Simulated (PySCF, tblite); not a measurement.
# C5H10O: protonation, NMR shifts, electronic excitations, part 2 of 3

tblite 0.8.0 and PySCF 2.14.0. Atoms count from 0. Earlier steps stand in the parts before.

## (7) Infrared spectrum with GFN2-xTB

Job settings and geometry (Å):

```
{"job": {"kind": "ir", "xc": "GFN2-xTB", "basis": "xTB"}, "charge": 1, "multiplicity": 1}
C      1.903616    -0.861989    -0.387494
C      1.431235     0.524377     0.033290
C     -0.006006     0.484117     0.568186
C     -1.054279     0.305513    -0.439784
C     -2.373334    -0.205119    -0.059053
O     -0.776548     0.602844    -1.644246
H      1.855015    -1.556525     0.447432
H      1.307284    -1.257026    -1.206488
H      2.936166    -0.808539    -0.718381
H      1.498160     1.214621    -0.807013
H      2.079937     0.896025     0.825462
H     -0.230007     1.448716     1.048825
H     -0.114431    -0.264045     1.359433
H     -2.350771    -1.298676    -0.138574
H     -2.617446     0.017700     0.977481
H     -3.167415     0.145503    -0.719147
H     -1.491726     0.508867    -2.304083
```

The program printed:

```text
mode    cm-1     km/mol
  1      32.2      1.42
  2      88.2      1.02
  3     132.4      4.19
  4     190.4      0.59
  5     270.8      0.33
  6     332.3      4.73
  7     419.9      3.71
  8     448.5     16.27
  9     550.6      6.26
 10     668.7    123.00
 11     791.8     10.76
 12     809.3     26.19
 13     880.3      4.38
 14     925.6     84.35
 15     954.7     13.80
 16    1000.0      3.30
 17    1039.1     58.45
 18    1070.5    101.97
 19    1080.3     13.09
 20    1114.6      2.40
 21    1137.8     19.06
 22    1227.4     23.00
 23    1258.2     51.54
 24    1323.6     28.55
 25    1335.3    152.60
 26    1341.6    129.71
 27    1365.8    101.57
 28    1386.3     59.50
 29    1420.9      8.13
 30    1432.6     67.86
 31    1469.7     31.85
 32    1488.8      2.96
 33    1493.8     83.10
 34    1501.0    177.27
 35    2877.2     19.45
 36    2943.9     28.33
 37    2964.3      7.58
 38    3018.0      2.58
 39    3021.0      5.21
 40    3026.4      3.18
 41    3044.6     32.17
 42    3050.1     22.52
 43    3053.1      8.57
 44    3072.5      2.87
 45    3306.0    144.61
ZPE 390.941  H(298)-E 414.443  G(298)-E 307.811 kJ/mol  S 357.64 J/(mol K)
```

The strongest bands and the atoms that carry them (share of the mass-weighted mode):

```
cm⁻¹  km/mol                                  atoms
 669   123.0                     H16 55 %, H13 12 %
 926    84.3            H13 23 %, H11 20 %, C4 11 %
1070   102.0                               H16 34 %
1335   152.6                     H12 36 %, H11 31 %
1342   129.7  H13 28 %, H14 22 %, H15 22 %, C4 12 %
1366   101.6             C3 28 %, C2 18 %, H12 15 %
1501   177.3                       C3 46 %, O5 17 %
3306   144.6                               H16 94 %
```

## (8) Optimising the geometry at B3LYP/6-31G*

This step treats C5H11O+, `CCCC(C)=[OH+]`.

The job, as its differences from that of step 7:

```diff
@@ -1,2 +1,2 @@
-{"job": {"kind": "ir", "xc": "GFN2-xTB", "basis": "xTB"}, "charge": 1, "multiplicity": 1}
+{"job": {"xc": "B3LYP", "basis": "6-31G*", "grid": 1, "kind": "geom"}, "charge": 1, "multiplicity": 1}
 C      1.903616    -0.861989    -0.387494
```

The program printed:

```text
step   0  E = -272.10471303  max force = 0.015061
step   1  E = -272.10687284  max force = 0.003959
step   2  E = -272.10696133  max force = 0.000310
step   3  E = -272.10698491  max force = 0.000507
step   4  E = -272.10700067  max force = 0.000370
step   5  E = -272.10700197  max force = 0.000088
optimisation converged
```

Wall time 31 s (1 thread of Arm Neoverse V2, shared host).

The steps of the relaxation:

```
step  energy from step 0 (eV)  largest force component (eV/Å)
   0                   0.0000                          0.7745
   1                  -0.0588                          0.2036
   2                  -0.0612                          0.0159
   3                  -0.0618                          0.0261
   4                  -0.0622                          0.0190
   5                  -0.0623                          0.0045
```

Close pairs (by a distance rule), those that changed most:

| bond | before (Å) | after (Å) | change (Å) |
| --- | --- | --- | --- |
| C3–C4 | 1.465 | 1.481 | +0.016 |
| C3–O5 | 1.271 | 1.284 | +0.012 |
| C2–C3 | 1.465 | 1.478 | +0.012 |
| C0–C1 | 1.524 | 1.533 | +0.009 |
| C0–H7 | 1.087 | 1.096 | +0.009 |
| C0–H6 | 1.087 | 1.096 | +0.009 |
| C2–H11 | 1.101 | 1.109 | +0.008 |
| C0–H8 | 1.086 | 1.094 | +0.008 |

The final coordinates are the input of the step that follows.

```
                         at the end point                value
  point group (found at 0.08 Å tolerance)                   C1
rotational constants (GHz, main isotopes)  6.063, 2.087, 1.917
```

## (9) Single point (C₅H₁₁O+): M06-2X/def2-TZVP

Geometry: B3LYP/6-31G*.

Job settings and geometry (Å):

```
{"job": {"kind": "sp", "xc": "M06-2X", "basis": "def2-TZVP", "grid": 3}, "charge": 1, "multiplicity": 1}
C      1.918122    -0.896210    -0.486323
C      1.469474     0.472598     0.039160
C      0.027456     0.472181     0.582049
C     -1.067321     0.327571    -0.399566
C     -2.408010    -0.180531    -0.029464
O     -0.802069     0.675420    -1.606543
H      1.855052    -1.664727     0.292205
H      1.321072    -1.226241    -1.344721
H      2.959410    -0.846602    -0.816582
H      1.569650     1.239431    -0.735862
H      2.113748     0.783118     0.867758
H     -0.199229     1.443309     1.067757
H     -0.125395    -0.270622     1.376204
H     -2.338530    -1.278881     0.034863
H     -2.691162     0.167983     0.969240
H     -3.185145     0.077739    -0.755397
H     -1.565071     0.606865    -2.220872
```

The program printed:

```text
coarse grid: 58272 points
cycle   1  E = -271.9905510640  dE =  1.127e+00  |g| = 6.097e-01  |ddm| = 2.774e+00
cycle   2  E = -271.9785341264  dE =  1.202e-02  |g| = 7.270e-01  |ddm| = 1.180e+00
cycle   3  E = -272.0753698708  dE = -9.684e-02  |g| = 9.067e-02  |ddm| = 4.781e-01
cycle   4  E = -272.0766019069  dE = -1.232e-03  |g| = 4.402e-02  |ddm| = 8.122e-02
cycle   5  E = -272.0769835084  dE = -3.816e-04  |g| = 5.670e-03  |ddm| = 3.893e-02
cycle   6  E = -272.0769914358  dE = -7.927e-06  |g| = 1.449e-03  |ddm| = 6.328e-03
final grid: 192560 points
cycle   7  E = -272.0782588363  dE = -1.027e-05  |g| = 2.209e-03  |ddm| = 1.543e-02
cycle   8  E = -272.0782587788  dE =  5.749e-08  |g| = 2.524e-03  |ddm| = 2.989e-03
cycle   9  E = -272.0782598199  dE = -1.041e-06  |g| = 2.822e-04  |ddm| = 1.532e-03
cycle  10  E = -272.0782598356  dE = -1.572e-08  |g| = 1.399e-04  |ddm| = 2.776e-04
cycle  11  E = -272.0782598402  dE = -4.605e-09  |g| = 1.790e-05  |ddm| = 1.271e-04
converged SCF energy = -272.0782598402
```

Wall time 41 s (1 thread of Arm Neoverse V2, shared host); peak memory 0.76 GiB.

## (10) Protonation: M06-2X/def2-TZVP

This step combines the energies above: geometries from B3LYP/6-31G*, zero-point and thermal terms from GFN2-xTB.

Job settings and geometry (Å):

```
{"job": {"kind": "pa", "geom": {"xc": "B3LYP", "basis": "6-31G*", "grid": 1}, "level": {"xc": "M06-2X", "basis": "def2-TZVP", "grid": 3}}, "charge": 0, "multiplicity": 1}
C      1.951169    -0.779311    -0.527317
C      1.428947     0.509483     0.117272
C     -0.012286     0.394590     0.625027
C     -1.066718     0.325281    -0.477554
C     -2.471015    -0.065829    -0.045256
O     -0.806642     0.581233    -1.638636
H      1.919306    -1.618533     0.179653
H      1.352881    -1.047327    -1.403678
H      2.990240    -0.661264    -0.854754
H      1.479184     1.327731    -0.609747
H      2.075407     0.788330     0.959125
H     -0.271853     1.265650     1.247535
H     -0.131752    -0.475868     1.286977
H     -2.481910    -1.115559     0.276189
H     -2.801589     0.532691     0.812516
H     -3.166242     0.061469    -0.877613
```

Output (the driver's rows laid out field by field):

```text
protonation site by site, M06-2X/def2-TZVP // B3LYP/6-31G*

row 1
  formula                 C5H11O
  charge                  1
  multiplicity            1
  smiles                  CCCC(C)=[OH+]
  kept                    yes
  pieces                  1
  point_group             C1
  atom                    5
  element                 O
  electronic              853.58
  enthalpy                833.23
  free_energy             801.75
  share_gas               1.0
```

Run time: 2.8 min. Hardware: 1 thread of Arm Neoverse V2, shared host; peak memory 0.76 GiB.

Energy given off on adding a proton (kJ/mol, gas phase, 298 K for the thermal columns):

| site | product | electronic | enthalpy | free energy |
| --- | --- | --- | --- | --- |
| O5 | CCCC(C)=[OH+] | 853.6 | 833.2 | 801.8 |

## (11) NMR shifts: GIAO PBE0/pcSseg-1

The job, as its differences from that of step 10:

```diff
@@ -1,2 +1,2 @@
-{"job": {"kind": "pa", "geom": {"xc": "B3LYP", "basis": "6-31G*", "grid": 1}, "level": {"xc": "M06-2X", "basis": "def2-TZVP", "grid": 3}}, "charge": 0, "multiplicity": 1}
+{"job": {"kind": "nmr", "xc": "PBE0", "basis": "pcSseg-1", "pop": false}, "charge": 0, "multiplicity": 1}
 C      1.951169    -0.779311    -0.527317
```

Method: GIAO PBE0/pcSseg-1 NMR shielding, non-relativistic, gas phase.

The program printed:

```text
coarse grid: 12720 points
cycle   1  E = -271.2400646001  dE =  5.116e-01  |g| = 8.140e-01  |ddm| = 3.323e+00
cycle   2  E = -270.8414449516  dE =  3.986e-01  |g| = 1.645e+00  |ddm| = 2.533e+00
cycle   3  E = -271.3721768093  dE = -5.307e-01  |g| = 1.801e-01  |ddm| = 2.001e+00
cycle   4  E = -271.3794671557  dE = -7.290e-03  |g| = 5.526e-02  |ddm| = 1.727e-01
cycle   5  E = -271.3801506546  dE = -6.835e-04  |g| = 9.375e-03  |ddm| = 4.726e-02
cycle   6  E = -271.3801681191  dE = -1.746e-05  |g| = 3.511e-03  |ddm| = 9.349e-03
cycle   7  E = -271.3801707347  dE = -2.616e-06  |g| = 8.383e-04  |ddm| = 3.808e-03
final grid: 120968 points
cycle   8  E = -271.4273489638  dE = -2.090e-05  |g| = 1.239e-02  |ddm| = 2.396e-02
cycle   9  E = -271.4272780008  dE =  7.096e-05  |g| = 2.296e-02  |ddm| = 2.585e-02
cycle  10  E = -271.4273794737  dE = -1.015e-04  |g| = 2.744e-03  |ddm| = 1.833e-02
cycle  11  E = -271.4273810811  dE = -1.607e-06  |g| = 1.596e-04  |ddm| = 2.204e-03
cycle  12  E = -271.4273810857  dE = -4.619e-09  |g| = 8.075e-05  |ddm| = 2.557e-04
cycle  13  E = -271.4273810873  dE = -1.560e-09  |g| = 1.607e-05  |ddm| = 8.120e-05
cycle  14  E = -271.4273810873  dE = -6.440e-11  |g| = 3.083e-06  |ddm| = 1.710e-05
converged SCF energy = -271.4273810873

GIAO shielding tensors (ppm)
atom      isotropic    diamagn.    paramagn.     s11        s22        s33       span
  0 C      170.445     247.343     -76.899    154.873    169.523    186.938     32.064
  1 C      166.223     246.385     -80.162    157.584    166.916    174.169     16.585
  2 C      139.264     254.752    -115.488    115.786    131.947    170.060     54.274
  3 C      -28.786     249.622    -278.408   -117.164    -67.285     98.091    215.255
  4 C      152.742     251.302     -98.560    131.179    135.333    191.714     60.536
  5 O     -355.498     402.365    -757.863   -967.293   -450.781    351.580   1318.874
  6 H       31.011      30.233       0.778     26.899     29.107     37.028     10.129
  7 H       30.257      30.814      -0.557     25.677     29.998     35.097      9.420
  8 H       30.436      28.209       2.227     26.038     27.483     37.786     11.748
  9 H       29.465      31.129      -1.663     25.919     27.498     34.980      9.061
 10 H       30.328      30.321       0.007     25.031     29.027     36.925     11.893
 11 H       29.135      32.131      -2.997     24.880     28.767     33.757      8.877
 12 H       29.238      33.716      -4.478     25.808     29.153     32.751      6.943
 13 H       29.322      29.687      -0.366     26.462     28.733     32.770      6.308
 14 H       29.157      29.146       0.011     25.980     29.073     32.419      6.439
 15 H       29.424      28.288       1.136     26.050     27.688     34.534      8.483
```

It took 15 s on 1 thread of Arm Neoverse V2, shared host; peak memory 0.7 GiB.

No reference compound was run at this level, so shieldings alone are listed. Atoms listed in one row are averaged.

```
        atoms                                  environment  σ (ppm)
           C3                       ketone carbonyl carbon    -28.8
           C2                      sp3 CH2 α to a carbonyl    139.3
           C4                methyl carbon α to a carbonyl    152.7
           C1                                      sp3 CH2    166.2
           C0                                methyl carbon    170.4
     H11, H12       hydrogen on an sp3 CH2 α to a carbonyl    29.19
H13, H14, H15  hydrogen on a methyl carbon α to a carbonyl    29.30
      H9, H10                       hydrogen on an sp3 CH2    29.90
   H6, H7, H8                  hydrogen on a methyl carbon    30.57
           O5                                ketone oxygen   -355.5
```

## (12) Electronic excitations: TDDFT PBE0/def2-SVPD

The job, as its differences from that of step 11:

```diff
@@ -1,2 +1,2 @@
-{"job": {"kind": "nmr", "xc": "PBE0", "basis": "pcSseg-1", "pop": false}, "charge": 0, "multiplicity": 1}
+{"job": {"kind": "uv", "xc": "PBE0", "basis": "def2-SVPD", "nstates": 6, "ntriplets": 0}, "charge": 0, "multiplicity": 1}
 C      1.951169    -0.779311    -0.527317
```

Level: TDDFT PBE0/def2-SVPD, vertical, gas phase, core orbitals frozen in the response.

The program printed:

```text
coarse grid: 12720 points
cycle   1  E = -271.0968954421  dE =  4.574e-01  |g| = 7.833e-01  |ddm| = 5.032e+00
cycle   2  E = -270.6929107409  dE =  4.040e-01  |g| = 1.623e+00  |ddm| = 2.716e+00
cycle   3  E = -271.2250870188  dE = -5.322e-01  |g| = 1.685e-01  |ddm| = 2.126e+00
cycle   4  E = -271.2315781051  dE = -6.491e-03  |g| = 5.328e-02  |ddm| = 2.561e-01
cycle   5  E = -271.2322366680  dE = -6.586e-04  |g| = 8.796e-03  |ddm| = 7.283e-02
cycle   6  E = -271.2322530325  dE = -1.636e-05  |g| = 3.255e-03  |ddm| = 1.964e-02
cycle   7  E = -271.2322553692  dE = -2.337e-06  |g| = 7.810e-04  |ddm| = 5.223e-03
final grid: 120968 points
cycle   8  E = -271.2784723448  dE = -2.712e-05  |g| = 1.155e-02  |ddm| = 1.213e-01
cycle   9  E = -271.2784093757  dE =  6.297e-05  |g| = 2.127e-02  |ddm| = 3.322e-02
cycle  10  E = -271.2785000476  dE = -9.067e-05  |g| = 2.630e-03  |ddm| = 2.172e-02
cycle  11  E = -271.2785015842  dE = -1.537e-06  |g| = 1.505e-04  |ddm| = 2.959e-03
cycle  12  E = -271.2785015887  dE = -4.467e-09  |g| = 7.772e-05  |ddm| = 4.722e-04
cycle  13  E = -271.2785015902  dE = -1.495e-09  |g| = 1.704e-05  |ddm| = 1.513e-04
cycle  14  E = -271.2785015902  dE = -7.373e-11  |g| = 3.144e-06  |ddm| = 3.636e-05
converged SCF energy = -271.2785015902

Static polarisability (au): isotropic 64.977, principal 56.733 64.305 73.894

Singlet excitations
state   eV       nm        f      main configurations
  1   4.4216    280.4   0.00003   H->L 0.98
  2   6.6792    185.6   0.01988   H->L+1 0.98
  3   7.5628    163.9   0.00853   H->L+2 0.93
  4   7.6795    161.4   0.00151   H-1->L 0.51, H-2->L 0.34, H-3->L 0.12
  5   7.7089    160.8   0.00166   H-1->L 0.44, H-2->L 0.28, H-3->L 0.20
  6   7.8599    157.7   0.00656   H->L+3 0.90
```

Wall time 28 s (1 thread of Arm Neoverse V2, shared host); peak memory 0.83 GiB.

Frontier orbitals and where they lie:

```csv
orbital,eV,atoms
HOMO−3,-9.67,"C0 21 %, C2 20 %, C1 18 %"
HOMO−2,-9.58,"C1 22 %, C0 19 %, C2 12 %"
HOMO−1,-9.45,"C1 27 %, C0 20 %, H9 14 %"
HOMO,-7.27,"O5 60 %, C3 12 %, C2 10 %"
LUMO,-0.52,"C3 38 %, O5 33 %, C2 7 %"
LUMO+1,0.54,"C4 18 %, C2 13 %, C3 9 %"
LUMO+2,1.26,"C0 14 %, C4 13 %, C1 12 %"
```

With each of the 6 states as a Gaussian band of 0.4 eV half-width at 1/e, the curve within the window shown has maxima at 186 nm (ε 810), 161 nm (ε 660) L/(mol cm). Beyond the last state computed it falls off for lack of states. The curve at chosen wavelengths:

```
 nm  ε (L/mol/cm)
152           222
159           622
166           541
173           347
180           633
186           807
193           539
200           193
207            42
214             6
221             1
228             0
235             0
241             0
248             0
255             0
262             1
269             1
276             1
283             1
290             1
296             1
303             1
310             0
317             0
324             0
```

Further results of this job:

```
           property  computed
  dipole moment (D)      2.88
polarisability (Å³)      9.63
 HOMO–LUMO gap (eV)      6.75
      −ε(HOMO) (eV)      7.27
```

(Continued in part 3 of 3.)
